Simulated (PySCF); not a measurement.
One of the candidates below gave these computed data.

All candidates are C5H10O.

- 13C NMR: chemical shifts (computed TMS as zero) by class: 67.0 (1 C), 53.0 (1 C), 17.3 (1 C), 6.6 (2 C) ppm [GIAO PBE0/pcSseg-1]
- NMR, other nuclei: isotropic shieldings of nuclei other than C and H, by class: 271 (1 O) ppm [GIAO PBE0/pcSseg-1]
- UV, strongest line: among the 10 lowest singlet transitions: S6 at 8.59 eV (144 nm, f = 0.046) [TDDFT CAM-B3LYP/def2-SVPD]
- Triplet: lowest triplet excitation (Tamm–Dancoff): 7.04 eV [TDA CAM-B3LYP/def2-SVPD]
- UV, first state: lowest singlet excitation: 7.19 eV (173 nm, f = 0.014) [TDDFT CAM-B3LYP/def2-SVPD]
- Valence photoelectron: vertical ionisation energy: 9.44 eV [ΔSCF CAM-B3LYP/def2-SVPD]
- Rotational structure: rotational constants A, B, C: 10.988, 1.845, 1.759 GHz [PBE0-D3(BJ)/def2-SVP]
- XPS: C1s 290.5 (×2), C1s 290.7, C1s 291.9, C1s 292.0, O1s 538.2 eV [ΔSCF SCAN, pcX-2 on the ionised atom, pcseg-1 elsewhere, spin-free X2C]
- 1H NMR: chemical shifts (computed TMS as zero) by class: 3.23 (2 H), 2.88 (1 H), 1.13 (3 H), 0.52 (2 H), 0.38 (2 H) ppm [GIAO PBE0/pcSseg-1]

Gas-phase values; electronic properties from PySCF, density fitting. Levels stand in brackets. Geometry: PBE0-D3(BJ)/def2-SVP, one conformer, isolated molecule. NMR values are class means; diastereotopic atoms form classes of their own.

Question: Which candidate is it?
A. `CCOC1CC1`
B. `CCCCC=O`
C. `C=COC(C)C`
D. `OCC1CCC1`

Answer: A. It is `CCOC1CC1`. Numbering: `[CH3:1][CH2:2][O:3][CH:4]1[CH2:5][CH2:6]1`. Its formula, C5H10O, gives 1 degree of unsaturation: 1 ring and 0 π bonds in the structure found. 5 carbons fall into 4 classes; from least to most shielded: chain sp3 carbon bound to oxygen [C2] (67.0 ppm), ring sp3 carbon bound to oxygen [C4] (53.0 ppm), methyl carbon [C1] (17.3 ppm), three-membered-ring carbon [C5/C6] (6.6 ppm, 2 C). Hydrogen classes from least to most shielded: 2 H on an sp3 carbon bound to oxygen, C2 (3.23 ppm), 1 H on an sp3 carbon bound to oxygen, C4 (2.88 ppm), 3 H on a methyl carbon, C1 (1.13 ppm), 2 H on 2 three-membered-ring carbons, C5/C6 (0.52 ppm), 2 H on 2 three-membered-ring carbons, C5/C6 (0.38 ppm). The other shieldings belong to: 271 ppm, ether oxygen [O3]. The core levels belong to: C1s 290.5 eV, three-membered-ring carbon [C5/C6]; C1s 290.7 eV, methyl carbon [C1]; C1s 291.9 eV, sp3 carbon bound to oxygen [C4]; C1s 292.0 eV, sp3 carbon bound to oxygen [C2]; O1s 538.2 eV, ether oxygen [O3]. One atom of each topological class was ionised and stands for its class. The first electron is taken from the HOMO, whose largest Löwdin shares are 0.44 on the ether oxygen, 0.17 on a three-membered-ring carbon, 0.14 on an sp3 carbon bound to oxygen and 0.07 on an sp3 carbon bound to oxygen. The optimised geometry has point group C1 and is an asymmetric top.

The others, at the same levels:
- `C=COC(C)C` fails: its computed lowest singlet excitation is 6.49 eV (191 nm, f = 0.032) (against 7.19 eV), vertical ionisation energy is 8.82 eV (against 9.44 eV) and lowest triplet excitation (Tamm–Dancoff) is 4.32 eV (against 7.04 eV).
- `CCCCC=O` fails: its computed lowest singlet excitation is 4.38 eV (283 nm, f = 0.000) (against 7.19 eV), vertical ionisation energy is 9.98 eV (against 9.44 eV) and lowest triplet excitation (Tamm–Dancoff) is 3.78 eV (against 7.04 eV).
- `OCC1CCC1` fails: its computed 13C shifts are 71.9 (1 C), 39.0 (1 C), 26.4 (2 C), 20.0 (1 C) ppm, core binding energies are C1s 290.5, C1s 290.5 (×2), C1s 290.6, C1s 291.9, O1s 538.6 eV and 1H shifts are 3.43 (2 H), 2.35 (1 H), 1.88 (1 H), 1.83 (2 H), 1.66 (1 H), 1.35 (2 H), 0.02 (1 H) ppm.

Each candidate is one conformer, not necessarily the lowest. Dipoles, sizes and rotational constants follow the conformer. The torsions of the flexible species, by atom-mapped SMILES:
- `[CH3:1][CH2:2][O:3][CH:4]1[CH2:5][CH2:6]1`: C1–C2–O3–C4 179°, C2–O3–C4–C5 -83°
- `[CH2:1]=[CH:2][O:3][CH:4]([CH3:5])[CH3:6]`: C1–C2–O3–C4 1°, C2–O3–C4–C5 -158°
- `[CH3:1][CH2:2][CH2:3][CH2:4][CH:5]=[O:6]`: C1–C2–C3–C4 180°, C2–C3–C4–C5 -178°, C3–C4–C5–O6 1°
- `[OH:1][CH2:2][CH:3]1[CH2:4][CH2:5][CH2:6]1`: O1–C2–C3–C4 68°, H–O1–C2–C3 -58°

Time and hardware: 8 timed runs behind this (inputs of 16 atoms) took 11 s to 1.7 min of wall time each (median 45 s), on one thread of Arm Neoverse V1 or Intel Xeon 6975P-C (where recorded). For example: PBE0/pcSseg-1 NMR shielding (2 runs), 11 to 14 s each; PBE0-D3(BJ)/def2-SVP geometry optimisation, 45 s; TDDFT CAM-B3LYP/def2-SVPD (3 runs), 46 s to 1.7 min each. Each time covers all that its run computed. Some hosts were shared, so the times are rough.
